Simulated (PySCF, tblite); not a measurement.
**4-chloro-1,2-butadiene (C4H5Cl): isotopologues and vibrational averages**

How do isotopes change the rotational constants and shieldings of 4-chloro-1,2-butadiene (C4H5Cl) (`C=C=CCCl`)?

Programs: PySCF 2.14.0 with density-fitted response routines of our own, and tblite 0.8.0. All values are computed, except where a source is named. Atoms count from 0 throughout.

## 1. The starting structure

10 atoms, charge 0, multiplicity 1; geometry from: force field or distance geometry start.

Bonds of the start (Å): C0–C1 1.32, C0–H5 1.06, C0–H6 1.04, C1–C2 1.29, C2–C3 1.54, C2–H7 1.04, C3–Cl4 1.80, C3–H8 1.14, C3–H9 1.04.

## 2. GFN2-xTB relaxation, lowest of a short conformer search

What the job is given:

```
{"job": {"xc": "GFN2-xTB", "basis": "xTB", "kind": "relax"}, "charge": 0, "multiplicity": 1}
C      1.974800     0.445500    -0.416200
C      0.860800     0.016400     0.157000
C     -0.152500    -0.466000     0.798800
C     -1.464200    -0.211200     0.029200
Cl    -2.422900     1.069600     0.848900
H      2.190500     1.461100    -0.202600
H      2.435400    -0.206400    -1.088200
H     -0.040300    -0.907200     1.739400
H     -1.988200    -1.219700     0.058700
H     -1.357800     0.036600    -0.978200
```

The run is started by

```sh
$ OMP_NUM_THREADS=1 python ens_run.py task.json out
```

The driver reads the study from task.json and runs its stages one after another.

What it wrote:

```text
step      E/eV     max force
  0    -423.60312    3.678
  1    -423.80809    4.308
  2    -423.86042    3.256
  3    -423.93796    0.723
  4    -423.97670    0.497
  5    -424.03618    0.825
  6    -424.05366    0.443
  7    -424.06196    0.202
  8    -424.06722    0.283
  9    -424.07068    0.188
 10    -424.07209    0.101
 11    -424.07283    0.097
 12    -424.07353    0.116
 13    -424.07442    0.126
 14    -424.07538    0.106
 15    -424.07630    0.085
 16    -424.07715    0.107
 17    -424.07800    0.107
 18    -424.07882    0.088
 19    -424.07965    0.081
 20    -424.08057    0.087
 21    -424.08149    0.080
 22    -424.08224    0.070
 23    -424.08274    0.053
 24    -424.08316    0.060
 25    -424.08362    0.067
 26    -424.08399    0.055
 27    -424.08415    0.025
 28    -424.08420    0.022
 29    -424.08424    0.021
 30    -424.08429    0.025
 31    -424.08434    0.027
 32    -424.08438    0.019
 33    -424.08441    0.018
 34    -424.08443    0.016
 35    -424.08446    0.019
 36    -424.08449    0.017
 37    -424.08450    0.008
 38    -424.08451    0.007
 39    -424.08451    0.006
 40    -424.08452    0.009
 41    -424.08452    0.008
 42    -424.08453    0.007
 43    -424.08454    0.008
 44    -424.08455    0.013
 45    -424.08457    0.018
 46    -424.08459    0.016
 47    -424.08460    0.010
 48    -424.08461    0.009
 49    -424.08462    0.012
 50    -424.08464    0.018
 51    -424.08466    0.022
 52    -424.08469    0.019
 53    -424.08472    0.012
 54    -424.08474    0.011
 55    -424.08475    0.008
 56    -424.08476    0.009
 57    -424.08477    0.007
 58    -424.08478    0.008
 59    -424.08478    0.010
 60    -424.08479    0.011
 61    -424.08480    0.011
 62    -424.08482    0.009
 63    -424.08483    0.010
 64    -424.08483    0.009
 65    -424.08484    0.008
 66    -424.08485    0.007
 67    -424.08485    0.004
 68    -424.08485    0.004
```

The energy fell by 0.482 eV, and the atoms moved 0.13 Å (root mean square).

## 3. Tight optimisation and Hessian

What the job is given:

```
{"job": {"xc": "PBE0", "basis": "pcSseg-1", "grid": 2, "temperatures": [300, 1000], "kind": "geom"}, "charge": 0, "multiplicity": 1}
C      2.007225     0.450734    -0.415557
C      0.921080     0.035105     0.148055
C     -0.173190    -0.401103     0.696745
C     -1.515658    -0.279883     0.060924
Cl    -2.506592     0.944173     0.940480
H      2.369330     1.456043    -0.272128
H      2.603373    -0.190122    -1.045402
H     -0.150440    -0.843317     1.683760
H     -2.074229    -1.213710     0.120795
H     -1.445368     0.060698    -0.970899
```

What it wrote:

```text
step   0  E = -16740.0628806 eV  max force = 0.41631
step   1  E = -16740.0760533 eV  max force = 0.29911
step   2  E = -16740.0756663 eV  max force = 0.16156
step   3  E = -16740.0801563 eV  max force = 0.06469
step   4  E = -16740.0812525 eV  max force = 0.03861
step   5  E = -16740.0813616 eV  max force = 0.00914
step   6  E = -16740.0813735 eV  max force = 0.00344
step   7  E = -16740.0813757 eV  max force = 0.00112
step   8  E = -16740.0813757 eV  max force = 0.00112
step   9  E = -16740.0813758 eV  max force = 0.00009
harmonic wavenumbers (cm-1): 70.1 197.3 285.2 350.3 530.7 586.6 748.9 880.2 884.7 914.0 1003.0 1040.5 1151.1 1190.9 1277.1 1365.7 1465.7 1482.7 2080.0 3103.0 3141.9 3160.0 3178.5 3224.6
```

It took 8.6 min on 1 thread of Arm Neoverse V1, shared host; peak memory 0.54 GiB.

## 4. Displacements along the modes, parent

What the job is given:

```
{"job": {"xc": "PBE0", "basis": "pcSseg-1", "grid": 2, "temperatures": [300, 1000], "kind": "vib", "mass_numbers": [12, 12, 12, 12, 35, 1, 1, 1, 1, 1]}, "charge": 0, "multiplicity": 1}
C      2.023661     0.430439    -0.427990
C      0.925344     0.036408     0.146022
C     -0.179028    -0.362235     0.715489
C     -1.516460    -0.259024     0.067727
Cl    -2.608326     0.862806     0.971668
H      2.393210     1.446651    -0.293989
H      2.607262    -0.242690    -1.055142
H     -0.137605    -0.793702     1.717075
H     -2.030895    -1.223326     0.057335
H     -1.441633     0.123290    -0.951419
```

What it wrote:

```text
mode    cm-1    km/mol   phi_rrr   E(+)/cm-1  E(-)/cm-1
  1     70.15     0.60       2.1      14.03      13.80
  2    197.28     1.89       8.7      36.71      36.20
  3    285.20     6.59      20.6      52.75      51.36
  4    350.31     9.72      -4.2      64.86      65.25
  5    530.70     5.88       6.9      95.99      95.60
  6    586.59    12.84     -18.6     105.76     107.13
  7    748.88    68.90    -189.3     128.30     141.91
  8    880.25    52.35       4.0     159.85     159.54
  9    884.71    24.65      -7.0     160.20     160.55
 10    913.95    21.90      -0.4     166.01     166.16
 11   1002.97     0.20      -1.9     181.18     181.29
 12   1040.46     3.39     -47.9     185.63     189.10
 13   1151.06     1.69     -23.2     206.60     208.30
 14   1190.88     5.55      69.1     217.32     212.33
 15   1277.13    44.55     -11.8     230.35     231.15
 16   1365.69     5.25      32.6     247.15     244.84
 17   1465.70     4.79     -64.1     261.60     266.24
 18   1482.68     2.85     -19.6     266.25     267.67
 19   2080.05    78.07     -15.9     374.44     375.59
 20   3102.99    10.16   -1422.6     510.53     612.76
 21   3141.94     0.10   -1304.0     521.29     615.05
 22   3159.96     0.39    1590.9     630.15     515.92
 23   3178.47     0.95    -511.9     556.38     593.09
 24   3224.63     0.15      11.6     583.90     583.06
```

Wall time 7.7 min (1 thread of Arm Neoverse V1, shared host); peak memory 0.54 GiB.

## 5. Displacements along the modes, 2H at atom 8

Changed since step 4:

```diff
@@ -1,2 +1,2 @@
-{"job": {"xc": "PBE0", "basis": "pcSseg-1", "grid": 2, "temperatures": [300, 1000], "kind": "vib", "mass_numbers": [12, 12, 12, 12, 35, 1, 1, 1, 1, 1]}, "charge": 0, "multiplicity": 1}
+{"job": {"xc": "PBE0", "basis": "pcSseg-1", "grid": 2, "temperatures": [300, 1000], "kind": "vib", "mass_numbers": [12, 12, 12, 12, 35, 1, 1, 1, 2, 1]}, "charge": 0, "multiplicity": 1}
 C      2.023661     0.430439    -0.427990
```

What it wrote:

```text
mode    cm-1    km/mol   phi_rrr   E(+)/cm-1  E(-)/cm-1
  1     69.30     0.54      -1.9      13.69      13.88
  2    192.14     1.57      -8.3      35.18      35.69
  3    282.86     6.32      20.4      52.40      51.05
  4    350.11     9.61       3.9      65.22      64.84
  5    528.46     6.11      -9.0      95.10      95.64
  6    569.27    11.73      19.3     104.01     102.58
  7    724.81    47.44    -164.1     124.80     136.60
  8    784.79     9.94      27.6     142.45     140.53
  9    868.21     9.96      17.6     157.45     156.15
 10    882.52    64.71       1.5     161.66     161.42
 11    924.55    44.11      19.0     168.61     167.31
 12   1003.11     0.21       2.2     181.34     181.20
 13   1066.81    15.38     -74.7     189.37     194.76
 14   1157.86    10.15     -85.0     205.51     211.69
 15   1227.17    14.16      -4.3     221.93     222.20
 16   1300.52     3.06     -52.7     232.57     236.37
 17   1376.20     5.71      45.4     249.47     246.25
 18   1474.89     1.80     -69.7     263.14     268.16
 19   2079.67    79.18      15.2     375.49     374.40
 20   2296.54     5.42   -1238.9     371.96     460.96
 21   3141.94     0.10    1303.0     615.01     521.33
 22   3151.69     3.00    1565.1     627.31     514.90
 23   3165.53     1.03   -1171.2     531.51     615.63
 24   3224.63     0.15      11.6     583.90     583.06
```

Run time: 8.4 min. Hardware: 1 thread of Arm Neoverse V1, shared host; peak memory 0.54 GiB.

## 6. Vibrational averages by isotopologue

What the job is given:

```
{"job": {"xc": "PBE0", "basis": "pcSseg-1", "grid": 2, "temperatures": [300, 1000], "kind": "iso"}, "charge": 0, "multiplicity": 1}
C      2.023661     0.430439    -0.427990
C      0.925344     0.036408     0.146022
C     -0.179028    -0.362235     0.715489
C     -1.516460    -0.259024     0.067727
Cl    -2.608326     0.862806     0.971668
H      2.393210     1.446651    -0.293989
H      2.607262    -0.242690    -1.055142
H     -0.137605    -0.793702     1.717075
H     -2.030895    -1.223326     0.057335
H     -1.441633     0.123290    -0.951419
```

What it wrote:

```text
parent
  Be/MHz 15208.337 1609.175 1555.869
  B0/MHz 15393.021 1597.217 1545.756
  ZPE/cm-1 16656.3
  <sigma>(0 K)/ppm 101.971 -40.582 88.070 131.412 792.157 25.817 25.903 25.509 26.681 26.918
2H at atom 8
  Be/MHz 13883.188 1604.489 1538.374
  B0/MHz 13995.082 1594.058 1529.14
  ZPE/cm-1 15921.8
  <sigma>(0 K)/ppm 101.993 -40.657 88.171 131.692 793.538 25.817 25.903 25.513 26.819 26.932
```

Rotational constants (MHz) at equilibrium and in the ground state:

```tsv
isotopologue	Be	B0	zero-point change (cm⁻¹)
parent	15208.3, 1609.2, 1555.9	15393.0, 1597.2, 1545.8	0.0
2H at atom 8	13883.2, 1604.5, 1538.4	13995.1, 1594.1, 1529.1	-734.5
```

Shieldings of the first species (ppm): at equilibrium, the vibrational parts at 0 K, and the averages:

```tsv
atom	equilibrium	anharmonic	harmonic	0 K	300 K	1000 K
C0	104.63	0.14	-2.80	101.97	101.60	100.08
C1	-38.37	-0.01	-2.21	-40.58	-41.04	-44.01
C2	90.90	-0.52	-2.31	88.07	87.70	85.81
C3	135.12	-1.49	-2.22	131.41	131.43	130.39
Cl4	814.02	-3.88	-17.97	792.16	788.84	768.22
H5	26.26	0.04	-0.48	25.82	25.80	25.69
H6	26.34	0.06	-0.50	25.90	25.89	25.78
H7	25.94	-0.04	-0.39	25.51	25.49	25.33
H8	27.32	-0.14	-0.50	26.68	26.69	26.55
H9	27.56	-0.14	-0.50	26.92	26.88	26.63
```

Isotope effects on the shieldings at 0 K (ppb; positive means more shielded):

```tsv
atom	2H at atom 8
C0	23
C1	-75
C2	101
C3	280
Cl4	1381
H5	0
H6	0
H7	3
H8	138
H9	14
```

## 7. Tight optimisation and Hessian, xc KT2; basis cc-pVDZ; grid 3

What the job is given:

```
{"job": {"xc": "KT2", "basis": "cc-pVDZ", "grid": 3, "temperatures": [300, 1000], "j": false, "kind": "geom"}, "charge": 0, "multiplicity": 1}
C      2.007225     0.450734    -0.415557
C      0.921080     0.035105     0.148055
C     -0.173190    -0.401103     0.696745
C     -1.515658    -0.279883     0.060924
Cl    -2.506592     0.944173     0.940480
H      2.369330     1.456043    -0.272128
H      2.603373    -0.190122    -1.045402
H     -0.150440    -0.843317     1.683760
H     -2.074229    -1.213710     0.120795
H     -1.445368     0.060698    -0.970899
```

What it wrote:

```text
step   0  E = -16918.7742979 eV  max force = 0.96399
step   1  E = -16918.8025611 eV  max force = 0.30256
step   2  E = -16918.8048639 eV  max force = 0.25707
step   3  E = -16918.8087749 eV  max force = 0.05345
step   4  E = -16918.8095009 eV  max force = 0.03346
step   5  E = -16918.8095534 eV  max force = 0.00858
step   6  E = -16918.8095590 eV  max force = 0.00286
step   7  E = -16918.8095600 eV  max force = 0.00074
step   8  E = -16918.8095600 eV  max force = 0.00074
step   9  E = -16918.8095600 eV  max force = 0.00029
harmonic wavenumbers (cm-1): 71.7 185.4 269.5 338.2 507.0 557.4 712.7 812.6 855.2 864.0 971.4 1018.8 1114.1 1150.5 1213.6 1325.4 1414.9 1434.9 2039.0 3065.9 3112.8 3134.3 3149.9 3204.7
```

Run time: 11 min. Hardware: 1 thread of Arm Neoverse V1, shared host; peak memory 0.67 GiB.

## 8. Displacements along the modes, xc KT2; basis cc-pVDZ; grid 3; parent

What the job is given:

```
{"job": {"xc": "KT2", "basis": "cc-pVDZ", "grid": 3, "temperatures": [300, 1000], "j": false, "kind": "vib", "mass_numbers": [12, 12, 12, 12, 35, 1, 1, 1, 1, 1]}, "charge": 0, "multiplicity": 1}
C      2.024325     0.434866    -0.436331
C      0.927541     0.031939     0.157436
C     -0.184735    -0.372553     0.732206
C     -1.507951    -0.264792     0.062677
Cl    -2.601863     0.863948     0.970880
H      2.386032     1.455073    -0.308987
H      2.604557    -0.239677    -1.065598
H     -0.157147    -0.799864     1.736180
H     -2.039973    -1.221332     0.049910
H     -1.415256     0.131011    -0.951600
```

What it wrote:

```text
mode    cm-1    km/mol   phi_rrr   E(+)/cm-1  E(-)/cm-1
  1     71.73     0.46       1.8      14.08      13.99
  2    185.37     1.00      -9.0      34.33      34.47
  3    269.49     7.72      20.0      49.75      48.76
  4    338.23     6.73      -4.1      62.42      62.97
  5    507.00     3.70       8.2      91.61      91.40
  6    557.40    10.88     -19.7     100.50     102.09
  7    712.66    79.07    -201.2     121.39     135.82
  8    812.59    51.79       0.4     149.26     149.55
  9    855.16    17.45      13.5     156.23     155.21
 10    864.00     4.80     -12.9     155.93     156.41
 11    971.44     0.66      -0.8     175.68     175.55
 12   1018.84     3.62     -50.6     181.62     185.32
 13   1114.11     0.20       0.3     201.00     200.87
 14   1150.53     8.92     123.6     211.81     202.86
 15   1213.64    52.17      18.7     219.98     218.85
 16   1325.45     2.56      30.8     239.81     237.72
 17   1414.87     4.07      76.5     257.64     252.06
 18   1434.95     1.16      30.1     259.51     257.33
 19   2039.01    58.43      -9.4     367.32     368.00
 20   3065.89    14.21   -1460.0     502.71     607.61
 21   3112.77     0.29   -1349.9     514.60     611.63
 22   3134.25     0.37    1218.7     610.90     523.40
 23   3149.95     2.69      -3.6     569.13     569.27
 24   3204.73     0.08       7.3     580.33     579.78
```

It took 11 min on 1 thread of Arm Neoverse V1, shared host; peak memory 0.56 GiB.

## 9. Displacements along the modes, xc KT2; basis cc-pVDZ; grid 3; 2H at atom 8

Changed since step 8:

```diff
@@ -1,2 +1,2 @@
-{"job": {"xc": "KT2", "basis": "cc-pVDZ", "grid": 3, "temperatures": [300, 1000], "j": false, "kind": "vib", "mass_numbers": [12, 12, 12, 12, 35, 1, 1, 1, 1, 1]}, "charge": 0, "multiplicity": 1}
+{"job": {"xc": "KT2", "basis": "cc-pVDZ", "grid": 3, "temperatures": [300, 1000], "j": false, "kind": "vib", "mass_numbers": [12, 12, 12, 12, 35, 1, 1, 1, 2, 1]}, "charge": 0, "multiplicity": 1}
 C      2.024325     0.434866    -0.436331
```

What it wrote:

```text
mode    cm-1    km/mol   phi_rrr   E(+)/cm-1  E(-)/cm-1
  1     70.94     0.42       1.7      13.91      13.90
  2    180.57     0.79       8.3      33.52      33.32
  3    267.17     7.51      19.8      49.40      48.48
  4    338.08     6.65      -3.9      62.41      62.95
  5    504.67     3.81      10.5      91.25      90.85
  6    541.40    10.21      20.5      99.28      97.59
  7    692.81    55.59    -177.8     118.61     131.31
  8    759.05    10.48     -19.1     136.36     137.45
  9    812.19    47.37      -1.9     149.32     149.15
 10    829.79    15.70      19.4     150.67     149.24
 11    870.51    33.50     -15.9     157.84     158.74
 12    972.61     1.57      -2.2     175.85     175.83
 13   1044.74    17.13     -76.0     185.30     190.82
 14   1130.40    17.75      89.8     207.07     200.40
 15   1168.82     9.87     -21.9     210.76     212.19
 16   1251.63     0.99     -59.1     223.63     227.85
 17   1336.86     4.90     -47.6     239.13     242.45
 18   1430.51     1.35     -76.9     254.91     260.48
 19   2038.65    59.46       8.7     367.91     367.29
 20   2269.69     7.71    1272.0     457.50     366.13
 21   3112.76     0.31   -1341.3     514.88     611.30
 22   3119.15     4.05   -1795.8     502.06     630.85
 23   3141.68     1.90   -1690.2     509.83     631.14
 24   3204.73     0.09       7.3     580.33     579.78
```

Wall time 11 min (1 thread of Arm Neoverse V1, shared host); peak memory 0.68 GiB.

## 10. Vibrational averages by isotopologue, second settings

What the job is given:

```
{"job": {"xc": "KT2", "basis": "cc-pVDZ", "grid": 3, "temperatures": [300, 1000], "j": false, "kind": "iso"}, "charge": 0, "multiplicity": 1}
C      2.024325     0.434866    -0.436331
C      0.927541     0.031939     0.157436
C     -0.184735    -0.372553     0.732206
C     -1.507951    -0.264792     0.062677
Cl    -2.601863     0.863948     0.970880
H      2.386032     1.455073    -0.308987
H      2.604557    -0.239677    -1.065598
H     -0.157147    -0.799864     1.736180
H     -2.039973    -1.221332     0.049910
H     -1.415256     0.131011    -0.951600
```

What it wrote:

```text
parent
  Be/MHz 14903.339 1612.41 1558.948
  B0/MHz 15107.502 1598.528 1547.568
  ZPE/cm-1 16262.0
  <sigma>(0 K)/ppm 123.067 -3.646 107.254 141.847 797.139 26.014 26.091 25.586 26.414 26.732
2H at atom 8
  Be/MHz 13625.355 1607.411 1541.458
  B0/MHz 13752.236 1595.225 1531.045
  ZPE/cm-1 15544.7
  <sigma>(0 K)/ppm 123.090 -3.724 107.356 142.157 798.476 26.015 26.091 25.589 26.554 26.747
```

Run time: 33 min. Hardware: 1 thread of Arm Neoverse V1, shared host; peak memory 0.68 GiB. This counts the runs that the step sums up.

Rotational constants (MHz) at equilibrium and in the ground state:

```tsv
isotopologue	Be	B0	zero-point change (cm⁻¹)
parent	14903.3, 1612.4, 1558.9	15107.5, 1598.5, 1547.6	0.0
2H at atom 8	13625.4, 1607.4, 1541.5	13752.2, 1595.2, 1531.0	-717.3
```

Shieldings of the first species (ppm): at equilibrium, the vibrational parts at 0 K, and the averages:

```tsv
atom	equilibrium	anharmonic	harmonic	0 K	300 K	1000 K
C0	125.94	0.08	-2.95	123.07	122.62	120.73
C1	-1.84	-0.09	-1.72	-3.65	-4.01	-6.58
C2	110.23	-0.61	-2.37	107.25	106.80	104.52
C3	145.61	-1.51	-2.25	141.85	141.75	140.45
Cl4	819.84	-4.00	-18.70	797.14	793.29	769.53
H5	26.48	0.03	-0.49	26.01	26.00	25.86
H6	26.55	0.05	-0.51	26.09	26.08	25.94
H7	26.05	-0.05	-0.41	25.59	25.56	25.37
H8	27.08	-0.14	-0.52	26.41	26.42	26.26
H9	27.40	-0.14	-0.52	26.73	26.69	26.40
```

Isotope effects on the shieldings at 0 K (ppb; positive means more shielded):

```tsv
atom	2H at atom 8
C0	23
C1	-78
C2	102
C3	310
Cl4	1337
H5	1
H6	1
H7	3
H8	140
H9	15
```

## 11. What came out

| quantity | value |
| --- | --- |
| point group | C1 |
| B0 of the first species | 15393.0, 1597.2, 1545.8 MHz |
| zero-point energy | 16656 cm⁻¹ |
| zero-point change of σ(Cl4) | -21.86 ppm |

In words: Zero-point motion changes the shielding of Cl4 most, by -21.86 ppm. The largest secondary isotope effect is 1381 ppb on Cl4, 2 bonds from the change (2H at atom 8). The job flags a low mode; perturbation theory is less sure for low modes. Internal rotors are held in one well.
